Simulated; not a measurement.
One composition, many first guesses: [hydrogen isocyanide]+. Multiplicity 2 throughout.

Atoms are numbered as in this geometry, which each start damages in one way:

```xyz
3

C      1.0888     0.1869     0.0000
N     -0.0527    -0.0090     0.0000
H     -1.0362    -0.1779     0.0000
```
Charge +1, spin multiplicity 2.

The numbers are results of Hartree-Fock/def2-TZVP, unrestricted, not measurements.

```
                              start  first stationary point                             final structure  point group  ΔE (kcal/mol)
-  --------------------------------  ----------------------  ------------------------------------------  -----------  -------------
A  positions of C1 and N2 exchanged                 minimum  lost N–H; formed C–H (bonds: 1 C–H, 1 C–N)          C∞v           18.9
B     bond N2-H3 stretched by 1.4 A                 minimum                                  same bonds          C∞v            0.0
C    all coordinates scaled by 1.25                 minimum                                  same bonds          C∞v            0.0
D    all coordinates scaled by 0.88                 minimum                                  same bonds          C∞v            0.0
E     bond C1-N2 stretched by 1.4 A                 minimum                                  same bonds          C∞v            0.0
```

ΔE is the electronic energy of the final structure above the lowest one found. Bonds are judged by distance (1.2 times the sum of covalent radii, 1.32 for bridging hydrogen, 1.5 where pieces are held stiffly; atoms across a flat four-ring of two O, N, S or halogen bridges, and doubly bridged s-block atoms, are not joined). An optimiser finds the nearest stationary point, so a lower structure may exist.
A: This linear structure has bending modes that are not degenerate, as happens for one component of a Π or Δ state; one real determinant describes such a state only in part.
A: The multiplicity was held at 2; other spin states were not compared, and one may lie lower.
B, C, D, E: <S²> is 1.00 against 0.75 for a pure state.
